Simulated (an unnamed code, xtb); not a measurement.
# A geometry optimisation of C3H8N with r2SCAN-D4/def2-SVP

The starting geometry of this gas-phase doublet was built from a drawn formula by distance geometry and a force field; its bonds are those of `[CH2]C[NH2+][CH2-]`.

| atom | x (Å) | y (Å) | z (Å) |
| --- | --- | --- | --- |
| C | 0.4509 | 2.2872 | 1.1657 |
| C | -0.5727 | 1.1868 | 0.9291 |
| C | -1.0102 | -1.1667 | 1.2547 |
| N | -0.0479 | -0.0661 | 1.5035 |
| H | 0.3961 | 2.8643 | 2.1025 |
| H | 1.1592 | 2.5050 | 0.3512 |
| H | -0.7435 | 1.1050 | -0.0901 |
| H | -1.5194 | 1.4469 | 1.4619 |
| H | 0.1396 | -0.0082 | 2.4824 |
| H | 0.8312 | -0.3196 | 0.9870 |
| H | -0.9838 | -1.7306 | 0.3686 |
| H | -1.8196 | -1.4208 | 2.0197 |

**Question.** Predict what becomes of its bonds when it is optimised with r2SCAN-D4/def2-SVP.

**Answer.** It falls apart into C2H4 + CH4N. Distances that change by over a tenth: C1–C2 (1.52 → 1.33 Å). Contacts that open: C2–N4 (1.47 → 3.50 Å).

The energy falls by 2.78 eV over 50 steps:

```json
{"step": "1", "E − E(last) (eV)": "2.780"}
{"step": "6", "E − E(last) (eV)": "0.343"}
{"step": "12", "E − E(last) (eV)": "0.040"}
{"step": "17", "E − E(last) (eV)": "0.023"}
{"step": "23", "E − E(last) (eV)": "0.015"}
{"step": "28", "E − E(last) (eV)": "0.011"}
{"step": "34", "E − E(last) (eV)": "0.007"}
{"step": "39", "E − E(last) (eV)": "0.002"}
{"step": "45", "E − E(last) (eV)": "0.000"}
{"step": "50", "E − E(last) (eV)": "0.000"}
```

Final geometry (Å):

```yaml
atoms:
  - { symbol: C, position_ang: [0.2934, 2.5209, 1.0001] }
  - { symbol: C, position_ang: [-1.0270, 2.3674, 1.1233] }
  - { symbol: C, position_ang: [-0.7678, -1.7470, 1.2310] }
  - { symbol: N, position_ang: [0.2902, -0.8593, 1.4276] }
  - { symbol: H, position_ang: [0.7921, 3.4594, 1.2657] }
  - { symbol: H, position_ang: [0.9186, 1.7032, 0.6253] }
  - { symbol: H, position_ang: [-1.5154, 1.4270, 0.8442] }
  - { symbol: H, position_ang: [-1.6720, 3.1713, 1.4941] }
  - { symbol: H, position_ang: [0.1199, -0.1332, 2.1196] }
  - { symbol: H, position_ang: [1.1931, -1.2984, 1.5880] }
  - { symbol: H, position_ang: [-0.5724, -2.6109, 0.5906] }
  - { symbol: H, position_ang: [-1.7729, -1.3172, 1.2265] }
```

From the same start GFN2-xTB reaches the same bonding as this run.

No frequencies were run, so the end isn't proven a minimum. Open shells are spin-unrestricted. Run with the unnamed code, 120 s on 2 threads of Intel(R) Xeon(R) 6975P-C (Granite Rapids), on a shared host.
